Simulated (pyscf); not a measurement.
PySCF, gas phase, ωB97X-D3(BJ)/def2-SVP geometries.

Question: Estimate by transition-state theory (the high-pressure limit) the rate constant of F–SiH₃ + F–C:–O–SiH₃ [singlet] -> F–C(F)(SiH₃)–O–SiH₃ (singlet surface; F–Si broken, C–Si, C–F formed) at 900 K, with ωB97M-D3(BJ)/def2-TZVP energies (ideal gas, 1 atm, RRHO with modes under 100 cm⁻¹ raised to 100, one conformer, R ln 2 for chiral ones without a mode under 150 cm⁻¹; no tunnelling).

Answer: The electronic barrier is 12.8 kcal/mol and the thermal terms add +35.5, so ΔG‡ = 48.3 kcal/mol. With k_BT/h = 1.88e+13 s⁻¹ and RT = 1.788 kcal/mol, and a volume of 1.23e-19 cm³ per molecule at 1 atm, k = 4.3e-18 cm³ molecule⁻¹ s⁻¹. The product is born with the 28 kcal/mol of the reverse barrier and needs collisions to keep. Wigner's tunnelling factor for 281i cm⁻¹ would be 1.01. A shift of 1 kcal/mol in the barrier changes k by a factor 1.7. F–C(F)(SiH₃)–O–SiH₃ lies 79.3 kcal/mol over its isomer F–CH₂–SiH₂–O–SiH₂–F (electronic energy, ωB97M-D3(BJ)). This is the saddle that the search found; another between the same sides may lie lower.
